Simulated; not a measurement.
System: rock-salt BaO. Method: r²SCAN (PAW).

Run with plane-wave cutoff 600 eV, 8×8×8 k mesh, scalar-relativistic PAW data made under PBE.

Computed at the level's own relaxed cell.

Hill averages of the elastic tensor: K = 75.8 GPa, G = 37.2 GPa. Volume 21.300 Å³/atom, mean atomic mass 76.663 u.

Task: Work out the density, the sound velocities of a polycrystal and the elastic Debye temperature at this level.

Result: ρ = 1.66054 × 76.663/21.300 = 5.977 g/cm³. v_l = √[(K + 4G/3)/ρ] = 4.580 km/s and v_t = √(G/ρ) = 2.495 km/s. The mean follows from 3/v_m³ = 1/v_l³ + 2/v_t³: v_m = 2.783 km/s. Θ_D = (ħ/k_B) v_m (6π²/V)^(1/3) = 76.38 K Å s/km × 2.783 × 1.4061 Å⁻¹ = 299 K, counting all atoms of the cell.
